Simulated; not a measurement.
# Loss of HF: C4H7FO → C4H6O + HF

Species: C4H7FO `FC1CCOC1`, singlet; C4H6O (3-butenal) `C=CCC=O`, singlet; HF (hydrogen fluoride), singlet. 

Shapes, held fixed at every level: PBE0-D4/def2-TZVP. Flexible molecules stand in one conformer, not always the lowest. Programs: an electronic-structure code. Electronic energies: no zero-point or thermal term.

(1) Estimate ΔE of this reaction.

Answers

(1) The highest level, CCSD(T)/CBS estimate, gives ΔE = +54.6 kJ/mol; the levels span +42.1 to +89.5. The column of differences is taken from that level and isn't an error. No measured value is set beside it here. The CBS estimate extrapolates MP2 from def2-TZVPP and def2-QZVPP and adds CCSD(T) − MP2 in the triple-zeta set, cores frozen.

```
               level                    kind  ΔE (kJ/mol)  less CCSD(T)/CBS estimate
       HF/def2-TZVPP            Hartree–Fock        +42.1                      -12.5
   PBE-D4/def2-TZVPP                     GGA        +66.9                      +12.3
  PBE0-D4/def2-TZVPP           global hybrid        +85.3                      +30.7
  wB97X-V/def2-TZVPP  range-separated hybrid        +89.5                      +34.9
  CCSD(T)/def2-TZVPP   coupled cluster or CI        +56.4                       +1.8
     CCSD/def2-TZVPP   coupled cluster or CI        +58.8                       +4.2
CCSD(T)/CBS estimate   coupled cluster or CI        +54.6                        0.0
```

Cost: 14 of the runs behind this (inputs of 2 to 13 atoms) needed 0.15 s to 7.5 min of wall time each (median 1.6 s), on 2 to 4 threads of AMD EPYC 7R43 or AMD EPYC 9R45 (where recorded). For example: PBE-D4/def2-TZVPP single point (3 runs), 0.2 to 5.5 s each; PBE0-D4/def2-TZVP vibrational analysis (2 runs), 1.2 s to 4.8 min each. This isn't a like-for-like benchmark. Some hosts were shared with other jobs. The program was a development build.
